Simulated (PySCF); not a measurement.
Compound: 2-pentyne, C5H8.
Atom-mapped SMILES: `[CH3:1][C:2]#[C:3][CH2:4][CH3:5]` (hydrogens: H6, H7, H8 on C1; H9, H10 on C4; H11, H12, H13 on C5)

Cartesian coordinates in Å at the PBE0-D3(BJ)/def2-SVP level; atoms count from 1:
```
atom  x, y, z in Å
C1     2.800    0.552    0.289
C2     1.438    0.065    0.135
C3     0.306   -0.351    0.006
C4    -1.069   -0.814   -0.148
C5    -2.101    0.310   -0.064
H6     3.503   -0.022   -0.335
H7     2.882    1.610   -0.005
H8     3.139    0.470    1.334
H9    -1.166   -1.337   -1.115
H10   -1.282   -1.574    0.623
H11   -3.120   -0.087   -0.187
H12   -1.928    1.062   -0.848
H13   -2.046    0.822    0.908
```

Method: TDDFT B3LYP/def2-SVPD, vertical, gas phase, core orbitals frozen in the response in PySCF.

Transition dipole moments from the ground state, in atomic units and in the frame of the coordinates above (overall signs are arbitrary), for the states with f of 0.002 or more among the lowest 6:

```csv
state,E (eV),μx,μy,μz
S2,6.381,0.362,-0.141,-0.024
S4,6.617,-0.075,-0.055,0.061
S6,7.084,-0.367,-0.037,0.015
```

**Question.** What oscillator strength does each state have?

**Answer.** f = (2/3) ΔE |μ|² with ΔE in hartree (27.2114 eV).

| state | \|μ\|² (au) | \|μ\| (D) | f |
| --- | --- | --- | --- |
| S2 | 0.152 | 0.99 | 0.024 |
| S4 | 0.012 | 0.28 | 0.002 |
| S6 | 0.137 | 0.94 | 0.024 |

**Question.** What angle do the transition dipoles of S2 and S6 make?

**Answer.** |cos θ| = |μa·μb| / (|μa| |μb|) = 0.89, so θ ≈ 27° (taken between 0 and 90°, since the signs are arbitrary).

Cost: the TDDFT B3LYP/def2-SVPD run behind this (13 atoms in its input) needed 44 s on one thread (processor not recorded).
